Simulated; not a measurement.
A nudged elastic band was laid between two geometries of CH5AlO + H2 (10 atoms, charge 0, multiplicity 1).

Method: RKS PBE-D4/6-31G*.

| Item | Value |
| --- | --- |
| movable images | 7 |
| climbing image | yes |
| spring | 5.0 eV/Å² |
| optimiser | quadratic models (default) |
| start path | through a guess of the saddle point |
| force threshold | 0.05 eV/Å |
| iteration limit | 60 |
| end points | relaxed |

Image 0:

```xyz
10
Properties=species:S:1:pos:R:3
Al -0.037 0.003 0.235
C -0.145 0.301 2.180
H -1.090 -0.044 2.633
H 0.685 -0.213 2.697
H -0.047 1.377 2.415
H 1.329 -0.208 -0.568
O -1.432 0.042 -0.796
H -2.304 0.185 -0.384
H 0.243 -2.820 0.533
H 0.127 -2.615 1.248
```

Image 8:

```xyz
10
Properties=species:S:1:pos:R:3
Al -0.065 -0.711 -0.442
C 0.023 -0.192 2.557
H -1.057 0.020 2.523
H 0.372 -0.174 3.602
H 0.573 0.579 1.992
H 1.286 0.120 -0.606
O -1.526 0.186 -0.704
H -2.359 -0.319 -0.668
H -0.139 -2.299 -0.214
H 0.223 -1.201 2.154
```

Task: What changes between the two ends?

Result: Bonds broken: Al1–C2, H9–H10. Bonds formed: Al1–H9, C2–H10. CH5AlO + H2 becomes AlH3O + CH4.

Task: Give the energies along the band, and the barrier.

Result: The forces met the threshold. The highest image is number 4 of 0 to 8, 27.7 kcal/mol above the first end and 35.1 kcal/mol above the last; the last end lies 7.4 kcal/mol below the first. Beside the main top the profile has a ripple of under 15 meV (maxima at images 1, 4), which may be a very shallow well or noise. A structure lower than the last end lies on the path between it and the top, so the climb from that side starts below the end, which may itself be a saddle point or a shallow side well. Neighbouring images differ by up to 1.4 eV, so the band resolves the path poorly. A vibrational analysis at the climbing image gives one clearly imaginary mode, 1284i cm⁻¹: a first-order saddle point. The orbitals stay closed-shell, which can raise the energy where a bond breaks towards radicals; this wasn't checked here.

```
image  path coordinate (Å)  energy (kcal/mol)  Al1–C2 (Å)  H9–H10 (Å)  Al1–H9 (Å)
    0                 0.00                0.0        1.97        0.75        2.85
    1                 1.53                0.2        1.97        0.75        2.92
    2                 3.05                0.1        1.96        0.75        3.01
    3                 4.58                0.1        1.96        0.75        2.72
    4                 6.11               27.7        2.12        1.08        1.77
    5                 7.20               -4.2        2.65        2.05        1.61
    6                 8.31               -7.7        3.08        2.85        1.61
    7                 9.41               -7.4        3.05        2.59        1.61
    8                10.51               -7.4        3.04        2.64        1.61
```

Task: What is the geometry of the highest image?

Result: 
```xyz
10
Properties=species:S:1:pos:R:3
Al -0.085 -0.490 0.165
C -0.028 -0.096 2.248
H -0.623 -0.537 3.067
H 1.012 0.031 2.590
H -0.481 0.904 2.081
H 1.347 -0.346 -0.510
O -1.586 0.154 -0.418
H -1.835 -0.028 -1.341
H -0.220 -2.157 0.757
H -0.170 -1.426 1.556
```

Time of the run: 4.7 min on 1 thread of Arm Neoverse V1, with other jobs on the host, peak memory 0.12 GiB.
